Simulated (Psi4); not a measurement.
**UPBE0/def2-TZVPP run of AlH2O (SMILES [O][AlH2])**

What is the vertical doublet–quartet gap of AlH2O at UPBE0/def2-TZVPP? 

The results are computed with Psi4 1.11.

### 1 The structure to begin with

The species is AlH2O (4 atoms), meant as a doublet with charge 0. As SMILES, `[O][AlH2]`. Geometry: relaxed at PBE0-D4/def2-TZVP.

Bond lengths: O1–Al2 1.727 Å, Al2–H3 1.578 Å, Al2–H4 1.578 Å. Angles: O1–Al2–H3 115.8°, O1–Al2–H4 115.8°, H3–Al2–H4 128.3°.

### 2 Energy and forces at UPBE0/def2-TZVPP

Contents of job.dat:

```
memory 1.6 GB

molecule mol {
  0 2
  O
  Al 1 1.727343
  H 2 1.578466 1 115.84472
  H 2 1.578395 3 128.30893 1 -179.98752
  symmetry c1
  no_reorient
  no_com
}

set {
  basis def2-TZVPP
  reference uks
  puream true
  e_convergence 1e-09
  d_convergence 1e-08
  scf_type pk
  dft_radial_points 99
  dft_spherical_points 590
  maxiter 200
}

e, wfn = gradient("pbe0", return_wfn=True)
oeprop(wfn, "MULLIKEN_CHARGES", "MAYER_INDICES", "DIPOLE", title="PBE0")
```

The run is started by

```
$ psi4 job.dat job.out -n 1
```

job.out:

```text
[...]
  Running in c1 symmetry.
[...]
  Nuclear repulsion =   43.785126945376966
[...]
  Multiplicity = 2
[...]
  Nalpha       = 12
  Nbeta        = 11
[...]
    Number of basis functions: 101
[...]
   @UKS iter   1:  -318.17006992213663   -2.65352e-01   9.32544e-03 ADIIS/DIIS
[...]
   @UKS iter  14:  -318.64069166537473   -2.33058e-12   3.85156e-09 DIIS
[...]
   @S^2 Observed:                7.546686810E-01
[...]
    Orbital Energies [Eh]
    ---------------------
    Alpha Occupied:
       1A    -56.158819     2A    -19.248180     3A     -4.192003
       4A     -2.726388     5A     -2.719825     6A     -2.718322
       7A     -0.989274     8A     -0.446047     9A     -0.429346
      10A     -0.369216    11A     -0.358378    12A     -0.331508
    Alpha Virtual:
      13A     -0.047665    14A      0.012322    15A      0.027031
      16A      0.097909    17A      0.122440    18A      0.140308
      19A      0.179745    20A      0.184165    21A      0.202953
      22A      0.223213    23A      0.261783    24A      0.297011
      25A      0.345187    26A      0.411778    27A      0.446862
[...]
  @UKS Final Energy:  -318.64069166537473
   => Energetics <=
    Nuclear Repulsion Energy =             43.7851269453769660
    One-Electron Energy =                -529.1468931101712769
    Two-Electron Energy =                 187.7092618992435860
    DFT Exchange-Correlation Energy =     -20.9881873998239961
    Empirical Dispersion Energy =           0.0000000000000000
    VV10 Nonlocal Energy =                  0.0000000000000000
    Total Energy =                       -318.6406916653746748
[...]
  -Total Gradient:
     Atom            X                  Y                   Z
    ------   -----------------  -----------------  -----------------
       1        0.000002302799    -0.000000111723    -0.000212029600
       2       -0.000008122788     0.000016655149     0.000034905357
       3        0.000002891001    -0.000205420191     0.000093945481
       4        0.000002927537     0.000188877212     0.000086113011
[...]
 Multipole Moments:
 ------------------------------------------------------------------------------------
     Multipole            Electronic (a.u.)      Nuclear  (a.u.)        Total (a.u.)
 ------------------------------------------------------------------------------------
 L = 1.  Multiply by 2.5417464519 to convert [e a0] to [Debye]
 Dipole X            :         -0.0003993            0.0002472           -0.0001522
 Dipole Y            :          0.0001277           -0.0000765            0.0000513
 Dipole Z            :         -1.1572566            1.8373113            0.6800547
 Magnitude           :                                                    0.6800548
[...]
  Mulliken Charges: (a.u.)
   Center  Symbol    Alpha    Beta     Spin     Total
       1     O     4.63653  3.67546  0.96107 -0.31198
       2    AL     6.19519  6.23296 -0.03777  0.57184
       3     H     0.58414  0.54579  0.03836 -0.12993
       4     H     0.58414  0.54579  0.03835 -0.12993
   Total alpha = 12.00000, Total beta = 11.00000, Total charge = -0.00000
  Mayer Bond Indices:
  Total Bond Index:
  Irrep: 1 Size: 4 x 4
[...]
```

Run time: 29 s. Hardware: 1 thread of Intel Xeon Platinum 8375C at 2.90GHz (Ice Lake), shared host; peak memory 0.69 GiB.

### 3 The quartet at the same level

Contents of job.in:

```
memory 1.6 GB

molecule molecule1 {
  0 4
  O      0.062600    -0.856300     1.401400
  Al     0.011300     0.029900    -0.080400
  H     -1.149600    -0.360800    -1.076000
  H      1.131100     1.126800    -0.265300
  units angstrom
  symmetry c1
  no_reorient
  no_com
}

set basis def2-TZVPP
set reference uks
set puream true
set e_convergence 1e-09
set d_convergence 1e-08
set scf_type pk
set dft_radial_points 99
set dft_spherical_points 590
set maxiter 200

e_tot, wfn = gradient('pbe0', return_wfn=True)
oeprop(wfn, 'MULLIKEN_CHARGES', 'DIPOLE', 'QUADRUPOLE')
print_variables()
```

The run is started by

```
$ psi4 -i job.in -o job.out -n 1
```

job.out (excerpt; [...] marks lines left out):

```text
[...]
  Running in c1 symmetry.
[...]
  Nuclear repulsion =   43.785130971524083
[...]
  Multiplicity = 4
[...]
  Nalpha       = 13
  Nbeta        = 10
[...]
    Number of basis functions: 101
[...]
   @UKS iter   1:  -318.04835858347843   -1.43641e-01   8.39133e-03 DIIS/ADIIS
[...]
   @UKS iter  21:  -318.41644819697819   -1.73372e-11   6.57467e-09 DIIS
[...]
   @S^2 Observed:                3.770860851E+00
[...]
  @UKS Final Energy:  -318.41644819697819
   => Energetics <=
    Nuclear Repulsion Energy =             43.7851309715240831
    One-Electron Energy =                -528.0622074953892024
    Two-Electron Energy =                 186.7610990302894720
    DFT Exchange-Correlation Energy =     -20.9004707034025436
    Empirical Dispersion Energy =           0.0000000000000000
    VV10 Nonlocal Energy =                  0.0000000000000000
    Total Energy =                       -318.4164481969781946
[...]
  -Total Gradient:
     Atom            X                  Y                   Z
    ------   -----------------  -----------------  -----------------
       1       -0.000724423530     0.012577003122    -0.021043818199
       2        0.000859162914    -0.014780454466     0.024784084968
       3        0.009676263313     0.007460730131     0.001587487503
       4       -0.009811142182    -0.005254846519    -0.005331823736
[...]
 Multipole Moments:
 ------------------------------------------------------------------------------------
     Multipole            Electronic (a.u.)      Nuclear  (a.u.)        Total (a.u.)
 ------------------------------------------------------------------------------------
 L = 1.  Multiply by 2.5417464519 to convert [e a0] to [Debye]
 Dipole X            :         -1.1910366            1.1890157           -0.0020209
 Dipole Y            :         10.7960877          -10.7633131            0.0327746
 Dipole Z            :        -16.7302908           16.6762661           -0.0540246
 Magnitude           :                                                    0.0632212
 L = 2.  Multiply by 1.3450342976 to convert [e a0^2] to [Debye ang]
 Quadrupole XX       :        -24.9795533            9.4061041          -15.5734492
 Quadrupole XY       :         -2.9329058            4.5168843            1.5839785
[...]
  Mulliken Charges: (a.u.)
   Center  Symbol    Alpha    Beta     Spin     Total
[...]
```

Run time: 35 s. Hardware: 1 thread of Intel Xeon Platinum 8375C at 2.90GHz (Ice Lake), shared host; peak memory 0.69 GiB.

### 4 What came out

Level: UPBE0/def2-TZVPP.

| quantity | value |
| --- | --- |
| doublet: total energy | -318.64069 Eh |
| doublet: dipole moment | 1.73 D |
| doublet: HOMO energy (highest over α and β) | -9.02 eV |
| doublet: LUMO energy (lowest over α and β) | -4.22 eV |
| doublet: ⟨S²⟩ | 0.755 |
| doublet: largest force on an atom | 0.012 eV/Å |
| quartet: total energy | -318.41645 Eh |
| quartet: dipole moment | 0.16 D |
| quartet: HOMO energy (highest over α and β) | -3.74 eV |
| quartet: ⟨S²⟩ | 3.771 |
| quartet: largest force on an atom | 1.485 eV/Å |
| vertical energy of the quartet above the doublet | 6.102 eV |

In words: At this shape the quartet lies 6.10 eV (141 kcal/mol) above the doublet. Mulliken charges (doublet) run from -0.31 on O1 to +0.57 on Al2.
